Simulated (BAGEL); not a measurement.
**UHF/aug-cc-pVDZ (density fitting with qzvpp-jkfit) run of AlNH2Cl (SMILES [NH2][Al][Cl])**

Aim: the vertical electron affinity of AlNH2Cl at UHF/aug-cc-pVDZ (density fitting with qzvpp-jkfit), from 2 runs. 

Program for the calculation: BAGEL 1.2.2.

2 further runs of the same task are left out: 2 that didn't finish. Runs told in other sessions of the task aren't counted.

## 1. The structure to begin with

AlNH2Cl has 5 atoms, charge 0, and is taken as a doublet. As SMILES, `[NH2][Al][Cl]`. The coordinates come from a PBE0-D4/def2-TZVP relaxation. This is one conformer, not always the lowest.

Bond lengths: N1–Al2 1.765 Å, Al2–Cl3 2.116 Å, N1–H4 1.007 Å, N1–H5 1.009 Å. Angles: N1–Al2–Cl3 116.7°, Al2–N1–H4 124.9°, Al2–N1–H5 124.1°, H4–N1–H5 111.0°.

## 2. A single-point energy at UHF/aug-cc-pVDZ (density fitting with qzvpp-jkfit)

job.json reads:

```json
{ "bagel" : [

{
  "title" : "molecule",
  "basis" : "aug-cc-pvdz.json",
  "df_basis" : "qzvpp-jkfit",
  "angstrom" : "true",
  "geometry" : [
    { "atom" : "N", "xyz" : [   -0.549400,    0.461700,   -0.232000 ] },
    { "atom" : "Al", "xyz" : [    0.402600,   -0.291600,    1.049100 ] },
    { "atom" : "Cl", "xyz" : [    1.907000,   -1.649700,    0.440800 ] },
    { "atom" : "H", "xyz" : [   -1.293600,    1.123300,   -0.083500 ] },
    { "atom" : "H", "xyz" : [   -0.416600,    0.282700,   -1.215900 ] }
  ]
},
{
  "title" : "uhf",
  "nopen" : 1
},
{
  "title" : "print",
  "file" : "orbitals.molden",
  "orbitals" : "true"
}

]}
```

The basis set aug-cc-pVDZ is read from a file made from the Basis Set Exchange's data (not shown).

Launch:

```bash
$ BAGEL_NUM_THREADS=1 BAGEL job.json > job.out
```

Standard output:

```text
* using 1 threads per process

  ===============================================================
  ===============================================================

  *** Geometry ***

  { "atom" : "N", "xyz" : [     -1.038216,      0.872487,     -0.438416 ] },
  { "atom" : "Al", "xyz" : [      0.760804,     -0.551044,      1.982512 ] },
  { "atom" : "Cl", "xyz" : [      3.603708,     -3.117481,      0.832991 ] },
  { "atom" : "H", "xyz" : [     -2.444550,      2.122729,     -0.157792 ] },
  { "atom" : "H", "xyz" : [     -0.787260,      0.534226,     -2.297718 ] },

  Number of auxiliary basis functions:      369

  Since a DF basis is specified, we compute 2- and 3-index integrals:
    o Being stored without compression. Storage requirement is 0.027 GB

  Number of basis functions:       95
  Number of electrons      :       39

    * METHOD: MOLECULE                             0.11

  *** Open-shell HF ***

  === Nuclear Repulsion ===
   119.5241693344

      * DIIS with orbital gradients will be used.

  === UHF iteration (aug-cc-pvdz.json) ===
      0       -756.61847056          0.05372150           0.06
      1       -756.87840153          0.05163354           0.07
      2       -757.01821912          0.02952972           0.07
      3       -757.12802014          0.00297766           0.07
      4       -757.13051361          0.00071008           0.07
      5       -757.13086433          0.00025033           0.07
      6       -757.13092466          0.00007043           0.07
      7       -757.13093431          0.00002318           0.07
      8       -757.13093547          0.00000929           0.07
      9       -757.13093574          0.00000389           0.07
     10       -757.13093579          0.00000137           0.07
     11       -757.13093579          0.00000052           0.07
     12       -757.13093579          0.00000026           0.07
     13       -757.13093580          0.00000014           0.07
     14       -757.13093580          0.00000008           0.07
     15       -757.13093580          0.00000004           0.07
     16       -757.13093580          0.00000002           0.06
     17       -757.13093580          0.00000001           0.06
    * SCF iteration converged.

    * S^2 (UHF) is 0.7528

    * Permanent dipole moment:
           (    0.709050,    -0.623881,    -0.034685) a.u.

    * METHOD: UHF                                  1.28

    * METHOD: PRINT                                0.02

  ===============================================================
```

Wall time 1.6 s (1 thread of Arm Neoverse V2, shared host).

## 3. The singlet anion

input.json reads:

```json
{ "bagel": [

{
  "title": "molecule",
  "basis": "aug-cc-pvdz.json",
  "df_basis": "qzvpp-jkfit",
  "angstrom": true,
  "geometry": [
    { "atom": "N", "xyz": [      -0.549400,       0.461700,      -0.232000 ] },
    { "atom": "Al", "xyz": [       0.402600,      -0.291600,       1.049100 ] },
    { "atom": "Cl", "xyz": [       1.907000,      -1.649700,       0.440800 ] },
    { "atom": "H", "xyz": [      -1.293600,       1.123300,      -0.083500 ] },
    { "atom": "H", "xyz": [      -0.416600,       0.282700,      -1.215900 ] }
  ]
},

{
  "title": "hf",
  "charge": -1
},

{
  "title": "print",
  "file": "orbitals.molden",
  "orbitals": true
}

]}
```

The basis set aug-cc-pVDZ is read from a file made from the Basis Set Exchange's data (not shown).

Launch:

```bash
$ BAGEL_NUM_THREADS=1 BAGEL input.json > input.out
```

Standard output:

```text
* using 1 threads per process

  ===============================================================
  ===============================================================

  *** Geometry ***

  { "atom" : "N", "xyz" : [     -1.038216,      0.872487,     -0.438416 ] },
  { "atom" : "Al", "xyz" : [      0.760804,     -0.551044,      1.982512 ] },
  { "atom" : "Cl", "xyz" : [      3.603708,     -3.117481,      0.832991 ] },
  { "atom" : "H", "xyz" : [     -2.444550,      2.122729,     -0.157792 ] },
  { "atom" : "H", "xyz" : [     -0.787260,      0.534226,     -2.297718 ] },

  Number of auxiliary basis functions:      369

  Since a DF basis is specified, we compute 2- and 3-index integrals:
    o Being stored without compression. Storage requirement is 0.027 GB

  Number of basis functions:       95
  Number of electrons      :       39

    * METHOD: MOLECULE                             0.11

  *** RHF ***

  === Nuclear Repulsion ===
   119.5241693344

      * DIIS with orbital gradients will be used.

  === RHF iteration (aug-cc-pvdz.json) ===
      0       -756.49162156          0.03049500           0.03
      1       -756.58672347          0.03824853           0.03
      2       -757.12125023          0.00382479           0.03
      3       -757.13424508          0.00124434           0.03
      4       -757.13634465          0.00039797           0.03
      5       -757.13663925          0.00012066           0.03
      6       -757.13667196          0.00003283           0.03
      7       -757.13667462          0.00000867           0.03
      8       -757.13667485          0.00000332           0.03
      9       -757.13667489          0.00000109           0.03
     10       -757.13667489          0.00000036           0.03
     11       -757.13667489          0.00000015           0.03
     12       -757.13667489          0.00000006           0.03
     13       -757.13667489          0.00000002           0.03
     14       -757.13667489          0.00000001           0.03
    * SCF iteration converged.

    * Permanent dipole moment:
           (   -0.271958,     0.371378,     2.085016) a.u.

    * METHOD: HF                                   0.60

    * METHOD: PRINT                                0.02

  ===============================================================
```

Run time: 0.86 s. Hardware: 1 thread of Arm Neoverse V2, shared host.

## 4. What came out

Level: UHF/aug-cc-pVDZ (density fitting with qzvpp-jkfit).

| quantity | value |
| --- | --- |
| doublet AlNH2Cl: total energy | -757.13094 Eh |
| doublet AlNH2Cl: dipole moment | 2.40 D |
| doublet AlNH2Cl: ⟨S²⟩ | 0.753 |
| singlet anion: total energy | -757.13667 Eh |
| singlet anion: HOMO energy | -1.15 eV |
| singlet anion: LUMO energy | 3.53 eV |
| singlet anion: HOMO–LUMO gap (to an unbound level, set by the basis) | 4.68 eV |
| vertical electron affinity (to the singlet anion) | 0.156 eV |

**Reading.** At fixed nuclei the extra electron is bound by 0.16 eV (15.1 kJ/mol).
